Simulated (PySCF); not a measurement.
Problem. What does the PBE0-D3(BJ)/def2-TZVP structure of `c1cc[o+]cc1` look like in three dimensions? (Charge +1.)

Solution. 
```
atom  x, y, z in Å
C1    -0.3841    1.1203    0.0220
C2    -1.2933    0.0671    0.0265
C3    -0.8031   -1.2081   -0.0034
O4     0.4954   -1.4402   -0.0342
C5     1.3769   -0.4586   -0.0396
C6     0.9802    0.8488   -0.0114
H7    -0.7362    2.1454    0.0435
H8    -2.3627    0.2282    0.0520
H9    -1.3896   -2.1179   -0.0027
H10    2.3985   -0.8154   -0.0657
H11    1.7247    1.6336   -0.0162
```

Orientation and origin are arbitrary. Atoms count from 1 in this order. The 4 C–C bonds span 1.366 Å (C5–C6, aromatic) to 1.391 Å (C1–C2, aromatic), a spread of 0.025 Å. C3 (aromatic CH next to a ring oxygen) is planar (angles 126.2°, 121.2° and 112.7°, sum 360.0°, 0.00 Å off the plane of its three neighbours). The 6-membered ring C1–C2–C3–O4–C5–C6 has internal angles of 118.2° to 121.8° (sum 720°, against 720° for a flat polygon); it is planar, 0.00 Å rms from its mean plane, widest ring torsion 0°. C1 (aromatic CH carbon) is planar (angles 120.2°, 120.2° and 119.5°, sum 360.0°, 0.00 Å off the plane of its three neighbours).

Bonds between heavy atoms (Å): C1–C2 1.391, C2–C3 1.366, C3–O4 1.319, O4–C5 1.319, C5–C6 1.366, C1–C6 1.391.

Computed, not measured: PBE0-D3(BJ)/def2-TZVP geometry optimisation, gas phase in PySCF 2.14.0.

Point group: C2v (every atom within 0.08 Å of its image). Stationary, but not proved a minimum. Geometry: PBE0-D3(BJ)/def2-TZVP; no solvent, vibrations or thermal averaging.

Hardware: one thread, Arm Neoverse V2 (aarch64), no GPU, shared host. Cost: 49 s of wall time, 0.87 GiB resident at most. These figures are those of the optimisation.
